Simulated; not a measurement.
First ionisation energies of C, Si, Ge in eV. Measured values are NIST's in pymatgen's periodic table, between the lowest fine-structure levels. Functionals: unnamed code, def2-TZVPD. High levels (AFQMC by cisd_afqmc): C CCSD(T)/CBS(aug-cc-pVTZ,aug-cc-pVQZ) + [FCI - CCSD(T)]/aug-cc-pVQZ + core + X2C; Si CCSD(T)/CBS(aug-cc-pV(T+d)Z,aug-cc-pV(Q+d)Z) + [FCI - CCSD(T)]/aug-cc-pV(Q+d)Z + core + X2C; Ge CCSD(T)/CBS(aug-cc-pVTZ,aug-cc-pVQZ) + [CCSDT(Q) - CCSD(T)]/aug-cc-pVQZ + [FCI - CCSDT(Q)]/aug-cc-pVTZ. Radicals and triplets start from unrestricted determinants; spin-orbit coupling is neglected. Cores are frozen in correlated methods (noble-gas shells, and filled d and f shells in the p block). Rows without X2C or -DK are non-relativistic. CBS(X,Y): correlation extrapolated as X^-3, Hartree-Fock from the larger set. A bracket is a step between two methods taken in the basis named. Functionals run without relativity, which enters their misses. Double hybrids freeze cores in their MP2 part. 'core' is core correlation in cc-pwCVTZ (1s frozen past Ne), 'X2C' scalar relativity in cc-pVTZ-DK, both at CCSD(T). Full CI freezes restricted core orbitals, also for open shells; the composite that ends in it estimates full CI at the basis-set limit. For partners of very few electrons the exact lower level stands in for a higher one. The column CCSD(T)/CBS is the first term of each high level. The series is shown whole; no atom was dropped.

```
atom               spins  measured    PBE   PBE0  B2PLYP  wB97M-V  CCSD(T)/CBS  high level
----  ------------------  --------  -----  -----  ------  -------  -----------  ----------
C     triplet to doublet     11.26  11.53  11.51   11.34    11.30        11.22       11.25
Si    triplet to doublet      8.15   8.19   8.22    8.01     7.92         8.15        8.15
Ge    triplet to doublet      7.90   7.90   7.94    7.77     7.76         7.87        7.88
```

Problem. Give each level's mean, mean absolute and median absolute error against the measured values, and its worst case.

Solution. PBE: mean +0.10, mean absolute 0.10, median absolute 0.04, worst C (+0.27); PBE0: mean +0.12, mean absolute 0.12, median absolute 0.07, worst C (+0.25); B2PLYP: mean -0.06, mean absolute 0.12, median absolute 0.13, worst Si (-0.14); wB97M-V: mean -0.11, mean absolute 0.14, median absolute 0.14, worst Si (-0.23); CCSD(T)/CBS: mean -0.02, mean absolute 0.02, median absolute 0.03, worst C (-0.04); high level: mean -0.01, mean absolute 0.01, median absolute 0.01, worst Ge (-0.02) eV.
